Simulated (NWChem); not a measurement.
Molecule: acetic acid (C2H4O2); SMILES CC(=O)O

```xyz
8

C     -0.0356     1.3954     0.0000
C      0.1114    -0.1065     0.0000
O     -1.0992    -0.7223     0.0000
O      1.1534    -0.7221     0.0000
H      0.9518     1.8576     0.0000
H     -0.5993     1.7171    -0.8821
H     -0.5993     1.7171     0.8821
H     -0.9119    -1.6799     0.0000
```
Atoms are numbered in this order, from 1.

Results from NWChem. Pople sets run with spherical d functions. Structure relaxed at the B3LYP/6-31G* (spherical d) level. Static field.

Question: Order these by “isotropic polarisability (bohr³)”, lowest first: PBE0/def2-SVPD; PBE0/6-31+G*; PBE0/6-31G*.

Answer: PBE0/6-31G* (26.3), PBE0/6-31+G* (30.9), PBE0/def2-SVPD (33.8)
